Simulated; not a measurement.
**[Br···H···NH], triplet: transfer scan**

Starting geometry:

```yaml
atoms:
  - { symbol: Br, position_ang: [-2.0144, 0.2511, 0.0000] }
  - { symbol: H, position_ang: [-0.5938, 0.2511, 0.0000] }
  - { symbol: N, position_ang: [1.1696, 0.2511, 0.0000] }
  - { symbol: H, position_ang: [1.4387, -0.7532, 0.0000] }
```

From there H2 is moved from one fragment to the other while all else, the fragments' distance too, stays fixed, so the hump isn't the reaction's barrier; atoms are numbered as listed. Energies are in kJ/mol, counted from the starting geometry at the same level.

Basis cc-pVDZ. Only valence electrons are correlated (noble-gas cores and the filled d shells of p-block atoms frozen). R marks a restricted (for open shells ROHF) determinant, U an unrestricted one. Active spaces: valence = (14e, 10o) chosen from the atoms' valence shells. No spin–orbit coupling is included, and no scalar relativity.

Unrestricted rows (U) aren't spin-pure: their determinants' ⟨S²⟩ exceeds S(S+1) by up to 0.11, so they mix in states of higher spin. Runs in a small pair space aren't shown, since their orbitals change along the scan.

Full CI isn't at hand for all of this; UCCSDT(Q) serves as the reference, and is uncertain by about the last step of the cluster series. The frozen core follows each run's orbitals, which can shift R against U totals by a few meV for light atoms and by up to 0.1 eV past Ca.

```
distance Br1-H2 (Å)  UCCSDT(Q)  error RCCSD  error RCCSD(T)  error UCCSD(T)  error BCCD(T)  error RCCSDT  error NEVPT4(SD) (valence space)
              1.321       16.7         -0.9            -0.2            -0.2           -0.2          -0.1                               0.0
              1.421        0.0          0.0             0.0             0.0            0.0           0.0                               0.0
              1.524        7.7          1.3             0.3             0.3            0.3           0.1                              -0.1
              1.627       26.1          3.3             0.8             0.8            0.7           0.3                              -0.2
              1.731       42.8          6.2             1.5             1.4            1.3           0.5                              -0.2
              1.834       47.0          9.1             2.2             1.8            1.7           0.8                              -0.1
              1.937       34.1          6.0             1.3             1.4            1.4           0.6                               0.5
              2.041       12.0          2.8             0.8             0.7            0.8           0.4                               1.3
              2.144        0.1          0.5             0.3             0.2            0.3           0.2                               1.4
```

Errors are those of relative energies. In total energy the starting point itself misses UCCSDT(Q) by: RCCSD 13.8, RCCSD(T) 2.6, UCCSD(T) 2.5, BCCD(T) 2.6, RCCSDT 1.1, NEVPT4(SD) (valence space) 8.5 kJ/mol.

Spread of the error over the points with a reference, to 2.144 Å (largest less smallest): RCCSDT 0.9, NEVPT4(SD) (valence space) 1.6, BCCD(T) 1.9, UCCSD(T) 2.0, RCCSD(T) 2.4, RCCSD 9.9 kJ/mol.

Run times: 186 timed runs behind this (inputs of 4 atoms) took 0.75 to 79 s of wall time each (median 7 s), on one thread of Arm Neoverse V1. Of these: BCCD(T)/cc-pVDZ (9 runs), 2.2 to 18 s each; CCSD(T)/cc-pVDZ (18 runs), 1.7 to 25 s each; CCSDT(Q)/cc-pVDZ (18 runs), 32 to 79 s each. Launch command: `dft run in.yaml --threads 1 --pin off --events-out ev --progress --plain --max-ram 2393MiB`. This isn't a like-for-like benchmark. The hosts were shared, and the program was a development build.
